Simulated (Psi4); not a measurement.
# SiH3 (silyl radical) at UMP2/6-31+G(d,p) (density fitting, density fitting for correlation, spherical functions, sweep point 5)

What is the vertical doublet–quartet gap of SiH3 (silyl radical) at UMP2/6-31+G** (density fitting, density fitting for correlation, spherical functions, sweep point 5)? 

Program for the calculation: Psi4 1.11.

## (1) Starting point

SiH3 has 4 atoms, charge 0, and is taken as a doublet. As SMILES, `[SiH3]`. Geometry: relaxed at PBE0-D4/def2-TZVP.

Bond lengths: Si1–H2 1.486 Å, Si1–H3 1.486 Å, Si1–H4 1.486 Å. Angles: H2–Si1–H3 111.2°, H2–Si1–H4 111.2°, H3–Si1–H4 111.2°.

## (2) The energy at UMP2/6-31+G(d,p) (density fitting, density fitting for correlation, spherical functions, sweep point 5)

The input, h3si.in:

```
memory 1600 mb

molecule mol {
  0 2
  Si     0.55516374    -0.05083363    -0.30997178
  H      1.05664036     1.25723479     2.12386319
  H     -0.42337424    -2.64873462     0.11362923
  H     -1.18842986     1.44233346    -1.92750175
  units au
  symmetry c1
}

set globals {
  basis           6-31+G**
  reference       uhf
  puream          true
  scf_type        df
  num_frozen_docc 5
  maxiter         100
}

energy('mp2')
```

On the command line:

```bash
$ psi4 h3si.in h3si.out -n 1
```

h3si.out:

```text
[...]
  Running in c1 symmetry.
[...]
  Nuclear repulsion =   15.603296027937279
[...]
  Multiplicity = 2
[...]
  Nalpha       = 9
  Nbeta        = 8
[...]
    Number of basis functions: 37
[...]
   @DF-UHF iter   1:  -290.59507207385843   -5.62814e-01   2.68642e-03 ADIIS/DIIS
[...]
   @DF-UHF iter  11:  -290.61069678104775   -2.61480e-12   6.36473e-09 DIIS
[...]
   @S^2 Observed:                7.540281997E-01
[...]
    Orbital Energies [Eh]
    ---------------------
    Alpha Occupied:
       1A    -68.772053     2A     -6.135707     3A     -4.247723
       4A     -4.237864     5A     -4.237864     6A     -0.729895
       7A     -0.491958     8A     -0.491956     9A     -0.334370
    Alpha Virtual:
      10A      0.066381    11A      0.086573    12A      0.086574
      13A      0.092309    14A      0.179044    15A      0.179045
      16A      0.236014    17A      0.451706    18A      0.492259
      19A      0.492259    20A      0.493250    21A      0.763447
      22A      0.763447    23A      0.861230    24A      0.862923
      25A      0.862925    26A      1.206865    27A      1.410937
[...]
  @DF-UHF Final Energy:  -290.61069678104775
   => Energetics <=
    Nuclear Repulsion Energy =             15.6032960279372794
    One-Electron Energy =                -433.5119198637548834
    Two-Electron Energy =                 127.2979270547698292
    Total Energy =                       -290.6106967810477499
  UHF NO Occupations:
  HONO-2 :    7  A 1.9997597
  HONO-1 :    8  A 1.9984667
[...]
 Multipole Moments:
 ------------------------------------------------------------------------------------
     Multipole            Electronic (a.u.)      Nuclear  (a.u.)        Total (a.u.)
 ------------------------------------------------------------------------------------
 L = 1.  Multiply by 2.5417464519 to convert [e a0] to [Debye]
 Dipole X            :          1.0826694           -0.9933632            0.0893063
 Dipole Y            :         -0.0991372            0.0909574           -0.0081797
 Dipole Z            :         -0.6045179            0.5546458           -0.0498720
 Magnitude           :                                                    0.1026145
[...]
```

It took 1.4 s on 1 thread of Intel Xeon 6975P-C (Granite Rapids), shared host; peak memory 0.19 GiB.

## (3) The quartet, same level

The input, calc.in:

```
memory 1600 MB

molecule m {
  0 4
  Si     0.55516374    -0.05083363    -0.30997178
  H      1.05664036     1.25723479     2.12386319
  H     -0.42337424    -2.64873462     0.11362923
  H     -1.18842986     1.44233346    -1.92750175
  units bohr
  symmetry c1
}

set basis 6-31+G**
set reference uhf
set puream true
set scf_type df
set num_frozen_docc 5
set maxiter 100

e_tot, wfn = energy("mp2", return_wfn=True)
```

On the command line:

```bash
$ psi4 calc.in calc.out -n 1
```

calc.out:

```text
[...]
  Running in c1 symmetry.
[...]
  Nuclear repulsion =   15.603296027937279
[...]
  Multiplicity = 4
[...]
  Nalpha       = 10
  Nbeta        = 7
[...]
    Number of basis functions: 37
[...]
   @DF-UHF iter   1:  -290.24265234173509   -2.10394e-01   4.33223e-03 ADIIS/DIIS
[...]
   @DF-UHF iter  24:  -290.29489249266823   -3.86535e-12   5.60446e-09 DIIS
[...]
   @S^2 Observed:                3.754872275E+00
[...]
    Orbital Energies [Eh]
    ---------------------
    Alpha Occupied:
       1A    -68.811503     2A     -6.184645     3A     -4.293726
       4A     -4.289033     5A     -4.279216     6A     -0.872664
       7A     -0.649021     8A     -0.539923     9A     -0.392118
      10A     -0.138010
    Alpha Virtual:
      11A      0.055701    12A      0.071014    13A      0.075885
      14A      0.088029    15A      0.127586    16A      0.168812
      17A      0.374638    18A      0.438242    19A      0.450458
      20A      0.452062    21A      0.686452    22A      0.698030
      23A      0.766138    24A      0.806322    25A      0.809759
[...]
  @DF-UHF Final Energy:  -290.29489249266823
   => Energetics <=
    Nuclear Repulsion Energy =             15.6032960279372794
    One-Electron Energy =                -432.4195217512994418
    Two-Electron Energy =                 126.5213332306938980
    Total Energy =                       -290.2948924926682821
  UHF NO Occupations:
  HONO-2 :    8  A 1.0000000
  HONO-1 :    9  A 1.0000000
[...]
 Multipole Moments:
 ------------------------------------------------------------------------------------
     Multipole            Electronic (a.u.)      Nuclear  (a.u.)        Total (a.u.)
 ------------------------------------------------------------------------------------
 L = 1.  Multiply by 2.5417464519 to convert [e a0] to [Debye]
 Dipole X            :          0.8795788           -0.9933632           -0.1137844
 Dipole Y            :          0.0654408            0.0909574            0.1563982
 Dipole Z            :         -0.1985278            0.5546458            0.3561180
 Magnitude           :                                                    0.4052497
[...]
```

It took 1.4 s on 1 thread of Intel Xeon 6975P-C (Granite Rapids), shared host; peak memory 0.19 GiB.

## (4) Summary of results

At UMP2/6-31+G** (density fitting, density fitting for correlation, spherical functions, sweep point 5), 5 core orbitals frozen:

```
                                                           quantity          value
                                              doublet: total energy  -290.69846 Eh
doublet: HOMO energy (Hartree–Fock orbitals) (highest over α and β)       -9.10 eV
 doublet: LUMO energy (Hartree–Fock orbitals) (lowest over α and β)        0.70 eV
               doublet: correlation energy (5 core orbitals frozen)      -87.8 mEh
                         doublet: ⟨S²⟩ of the reference determinant          0.754
                                              quartet: total energy  -290.37422 Eh
quartet: HOMO energy (Hartree–Fock orbitals) (highest over α and β)       -3.76 eV
 quartet: LUMO energy (Hartree–Fock orbitals) (lowest over α and β)       -3.73 eV
               quartet: correlation energy (5 core orbitals frozen)      -79.3 mEh
                         quartet: ⟨S²⟩ of the reference determinant          3.755
                   vertical energy of the quartet above the doublet       8.823 eV
```

In words: At this shape the quartet lies 8.82 eV (203 kcal/mol) above the doublet.
